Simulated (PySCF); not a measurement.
# C5H9F: NMR shifts, electronic excitations and K edges in gas and solvents

Aim: compute the NMR shifts, electronic excitations and K edges of C5H9F (`C/C=C(\C)CF`), and see what a dielectric continuum does where one was used.

The runs use PySCF 2.14.0, with density-fitted response routines of our own; the level of theory stands in each step. All values are computed, except where a source is named. Atoms count from 0, in the outputs and in this text.

**1. Starting geometry**

15 atoms, charge 0, multiplicity 1; geometry from: GFN2-xTB.

Bonds of the start (Å): C0–C1 1.49, C1–C2 1.33, C2–C3 1.50, C2–C4 1.51, C4–F5 1.37, C0–H6 1.09, C0–H7 1.09, C0–H8 1.09, C1–H9 1.08, C3–H10 1.08, C3–H11 1.09, C3–H12 1.09, C4–H13 1.10, C4–H14 1.10.

**2. Optimising the geometry at PBE0-D3(BJ)/def2-SVP**

The job: settings as JSON, then the geometry in Å.

```
{"job": {"xc": "PBE0", "basis": "def2-SVP", "d3": "d3bj", "grid": 1, "kind": "geom"}, "charge": 0, "multiplicity": 1}
C      2.088670     0.356929    -0.008311
C      0.663298     0.759679    -0.186317
C     -0.423157     0.016094    -0.024810
C     -0.470805    -1.426824     0.382961
C     -1.799016     0.589131    -0.250237
F     -1.775528     1.908177    -0.626082
H      2.200001    -0.680562     0.291386
H      2.554186     0.988759     0.747951
H      2.629972     0.509258    -0.942083
H      0.532948     1.791641    -0.486216
H      0.522011    -1.833142     0.540719
H     -1.040162    -1.536951     1.305737
H     -0.968189    -2.017566    -0.386202
H     -2.321057     0.046306    -1.048649
H     -2.397585     0.537060     0.668241
```

What it wrote:

```text
step   0  E = -295.22391140  max force = 0.018132
step   1  E = -295.22566638  max force = 0.002633
step   2  E = -295.22568862  max force = 0.001060
step   3  E = -295.22567729  max force = 0.001415
step   4  E = -295.22569797  max force = 0.000714
step   5  E = -295.22570022  max force = 0.000545
step   6  E = -295.22570292  max force = 0.000274
optimisation converged
```

Wall time 34 s (1 thread, shared host).

Relaxation path:

```
step  energy from step 0 (eV)  largest force component (eV/Å)
   0                   0.0000                          0.9324
   1                  -0.0478                          0.1354
   2                  -0.0484                          0.0545
   3                  -0.0481                          0.0728
   4                  -0.0486                          0.0367
   5                  -0.0487                          0.0280
   6                  -0.0487                          0.0141
```

Distances of close pairs at the start and the end, largest changes first:

```
  bond  before (Å)  after (Å)  change (Å)
C3–H11       1.090      1.104      +0.014
C3–H12       1.090      1.104      +0.014
 C1–C2       1.326      1.340      +0.013
 C0–H7       1.090      1.103      +0.013
 C0–H6       1.086      1.099      +0.013
 C0–H8       1.090      1.103      +0.013
C3–H10       1.084      1.097      +0.013
 C1–H9       1.083      1.095      +0.013
```

The end geometry stands in the next job.

```
                         at the end point                value
  point group (found at 0.08 Å tolerance)                   Cs
rotational constants (GHz, main isotopes)  4.983, 2.463, 1.701
                        dipole moment (D)                 1.76
```

**3. NMR shieldings: PBE0/pcSseg-1 in chloroform**

The job: settings as JSON, then the geometry in Å.

```
{"job": {"kind": "nmr", "xc": "PBE0", "basis": "pcSseg-1", "solvent": "chloroform", "pop": true}, "charge": 0, "multiplicity": 1}
C      2.170797     0.190554     0.016505
C      0.751525     0.593818    -0.201145
C     -0.347650    -0.156327    -0.045782
C     -0.383831    -1.588782     0.391016
C     -1.705965     0.424686    -0.314022
F     -1.659940     1.727008    -0.729523
H      2.282677    -0.854928     0.335183
H      2.644960     0.827113     0.782616
H      2.761433     0.325999    -0.905188
H      0.590174     1.627066    -0.526058
H      0.618086    -1.999272     0.566886
H     -0.962482    -1.705128     1.323645
H     -0.877377    -2.221268    -0.366843
H     -2.223155    -0.171495    -1.090194
H     -2.325333     0.370697     0.602043
```

With the program's defaults for keys left out, this is: GIAO PBE0/pcSseg-1 NMR shielding, non-relativistic, IEF-PCM chloroform.

What it wrote:

```text
coarse grid: 12096 points
cycle   1  E = -295.3092024877  dE =  4.972e-01  |g| = 5.081e-01  |ddm| = 3.286e+00
cycle   2  E = -295.2895051513  dE =  1.970e-02  |g| = 6.360e-01  |ddm| = 8.579e-01
cycle   3  E = -295.3606619337  dE = -7.116e-02  |g| = 7.040e-02  |ddm| = 4.814e-01
cycle   4  E = -295.3614713779  dE = -8.094e-04  |g| = 3.404e-02  |ddm| = 7.692e-02
cycle   5  E = -295.3617409469  dE = -2.696e-04  |g| = 8.045e-03  |ddm| = 3.189e-02
cycle   6  E = -295.3617541321  dE = -1.319e-05  |g| = 2.928e-03  |ddm| = 7.410e-03
cycle   7  E = -295.3617560522  dE = -1.920e-06  |g| = 3.680e-04  |ddm| = 2.496e-03
final grid: 115992 points
cycle   8  E = -295.4041698379  dE = -3.819e-05  |g| = 7.320e-03  |ddm| = 3.493e-02
cycle   9  E = -295.4041673370  dE =  2.501e-06  |g| = 8.292e-03  |ddm| = 1.315e-02
cycle  10  E = -295.4041834618  dE = -1.612e-05  |g| = 9.976e-04  |ddm| = 6.770e-03
cycle  11  E = -295.4041836120  dE = -1.502e-07  |g| = 1.951e-04  |ddm| = 8.804e-04
cycle  12  E = -295.4041836172  dE = -5.214e-09  |g| = 1.017e-04  |ddm| = 1.929e-04
cycle  13  E = -295.4041836197  dE = -2.477e-09  |g| = 1.773e-05  |ddm| = 9.205e-05
cycle  14  E = -295.4041836197  dE = -6.673e-11  |g| = 5.516e-06  |ddm| = 1.718e-05
converged SCF energy = -295.4041836197

GIAO shielding tensors (ppm)
atom      isotropic    diamagn.    paramagn.     s11        s22        s33       span
  0 C      169.932     247.600     -77.668    152.426    173.839    183.531     31.105
  1 C       61.916     254.588    -192.672    -45.006     62.264    168.490    213.496
  2 C       45.872     263.730    -217.858    -66.857     59.123    145.351    212.208
  3 C      172.697     246.913     -74.216    156.169    175.691    186.230     30.061
  4 C       97.705     241.357    -143.652     67.034     76.952    149.128     82.094
  5 F      433.100     474.516     -41.416    400.385    433.923    464.991     64.607
  6 H       29.095      30.586      -1.491     24.307     30.160     32.817      8.510
  7 H       29.524      28.233       1.291     25.346     26.950     36.277     10.931
  8 H       29.524      28.084       1.440     25.334     26.967     36.272     10.938
  9 H       25.489      33.093      -7.604     21.930     24.219     30.318      8.388
 10 H       28.911      30.604      -1.693     23.902     29.397     33.433      9.531
 11 H       29.973      29.030       0.942     25.880     27.462     36.575     10.695
 12 H       29.985      28.914       1.071     25.868     27.552     36.536     10.669
 13 H       26.416      28.280      -1.864     22.135     27.321     29.792      7.657
 14 H       26.403      28.353      -1.950     22.164     27.292     29.753      7.590
```

Wall time 13 s (1 thread, shared host).

The references, computed at this level on geometries of the same kind, shield at (ppm): 1H TMS 31.25, 13C TMS 185.2, 19F CFCl3 179.6. Their shielding less the atom's gives the shift. The references are single molecules in the same continuum, so shifts against H2O, NH3, PH3, H3PO4 or CFCl3 are not on the usual liquid scales and can be off by tens of ppm. Atoms listed in one row are averaged.

```
        atoms                                 environment  σ (ppm)  δ (ppm)
           C2             fully substituted alkene carbon     45.9    139.3
           C1                                   alkene CH     61.9    123.2
           C4                 allylic sp3 CH2 bonded to F     97.7     87.5
           C0                       allylic methyl carbon    169.9     15.2
           C3                       allylic methyl carbon    172.7     12.5
           H9                    hydrogen on an alkene CH    25.49     5.76
     H13, H14  hydrogen on an allylic sp3 CH2 bonded to F    26.41     4.84
   H6, H7, H8        hydrogen on an allylic methyl carbon    29.38     1.87
H10, H11, H12        hydrogen on an allylic methyl carbon    29.62     1.62
           F5                   fluorine on an sp3 carbon    433.1   -253.5
```

Charges from the same density, by scheme (e):

```
atoms  Mulliken    IAO  Hirshfeld  ESP fit
   C0     -0.23  -0.42      -0.12    -0.31
   C1     -0.15  -0.17      -0.07    -0.15
   C2     -0.50  -0.02      -0.02     0.12
   C3     -0.19  -0.42      -0.11    -0.50
   C4      0.28   0.04       0.02    -0.19
   F5     -0.34  -0.33      -0.12    -0.21
```

Mayer bond orders: C0–C1 1.08, C1–C2 1.86, C2–C3 1.07, C2–C4 1.02, C4–F5 0.89.

**4. NMR shieldings: PBE0/pcSseg-1 in dimethylsulfoxide**

Same as in step 3 but for these lines:

```diff
@@ -1,2 +1,2 @@
-{"job": {"kind": "nmr", "xc": "PBE0", "basis": "pcSseg-1", "solvent": "chloroform", "pop": true}, "charge": 0, "multiplicity": 1}
+{"job": {"kind": "nmr", "xc": "PBE0", "basis": "pcSseg-1", "solvent": "dimethylsulfoxide", "pop": false}, "charge": 0, "multiplicity": 1}
 C      2.170797     0.190554     0.016505
```

Method: GIAO PBE0/pcSseg-1 NMR shielding, non-relativistic, IEF-PCM dimethylsulfoxide.

What it wrote:

```text
coarse grid: 12096 points
cycle   1  E = -295.3117936993  dE =  4.947e-01  |g| = 5.048e-01  |ddm| = 3.286e+00
cycle   2  E = -295.2940895738  dE =  1.770e-02  |g| = 6.243e-01  |ddm| = 8.214e-01
cycle   3  E = -295.3622566132  dE = -6.817e-02  |g| = 6.753e-02  |ddm| = 4.590e-01
cycle   4  E = -295.3630009036  dE = -7.443e-04  |g| = 3.198e-02  |ddm| = 7.240e-02
cycle   5  E = -295.3632370611  dE = -2.362e-04  |g| = 7.553e-03  |ddm| = 2.942e-02
cycle   6  E = -295.3632485687  dE = -1.151e-05  |g| = 2.830e-03  |ddm| = 6.883e-03
cycle   7  E = -295.3632503740  dE = -1.805e-06  |g| = 3.521e-04  |ddm| = 2.331e-03
final grid: 115992 points
cycle   8  E = -295.4056565011  dE = -3.840e-05  |g| = 7.272e-03  |ddm| = 3.505e-02
cycle   9  E = -295.4056544512  dE =  2.050e-06  |g| = 8.142e-03  |ddm| = 1.281e-02
cycle  10  E = -295.4056699534  dE = -1.550e-05  |g| = 9.753e-04  |ddm| = 6.475e-03
cycle  11  E = -295.4056700952  dE = -1.417e-07  |g| = 1.839e-04  |ddm| = 8.396e-04
cycle  12  E = -295.4056700997  dE = -4.532e-09  |g| = 9.395e-05  |ddm| = 1.748e-04
cycle  13  E = -295.4056701018  dE = -2.116e-09  |g| = 1.692e-05  |ddm| = 8.455e-05
cycle  14  E = -295.4056701019  dE = -5.934e-11  |g| = 5.323e-06  |ddm| = 1.564e-05
converged SCF energy = -295.4056701019

GIAO shielding tensors (ppm)
atom      isotropic    diamagn.    paramagn.     s11        s22        s33       span
  0 C      170.194     247.639     -77.445    152.633    174.121    183.830     31.197
  1 C       62.782     254.781    -192.000    -43.843     63.801    168.387    212.230
  2 C       44.826     263.721    -218.895    -68.221     57.335    145.365    213.586
  3 C      172.855     246.981     -74.126    156.203    175.902    186.461     30.257
  4 C       97.527     241.617    -144.090     66.840     76.547    149.194     82.354
  5 F      434.931     474.801     -39.870    401.740    436.152    466.901     65.161
  6 H       29.034      30.509      -1.475     24.223     30.075     32.804      8.582
  7 H       29.518      28.218       1.300     25.315     26.942     36.298     10.983
  8 H       29.520      28.071       1.449     25.305     26.961     36.293     10.988
  9 H       25.546      33.206      -7.660     21.998     24.285     30.354      8.356
 10 H       28.883      30.564      -1.681     23.856     29.367     33.424      9.568
 11 H       29.913      28.963       0.950     25.792     27.399     36.549     10.758
 12 H       29.926      28.847       1.079     25.778     27.490     36.510     10.732
 13 H       26.336      28.228      -1.893     22.034     27.232     29.740      7.705
 14 H       26.323      28.302      -1.979     22.064     27.204     29.701      7.637
```

Run time: 11 s. Hardware: 1 thread, shared host.

Key values: δ C2 140.7, C1 122.7, C4 88.0, C0 15.3, H9 5.69, H13 4.91 ppm (means over like atoms).

(Part 1 of 2 ends here.)
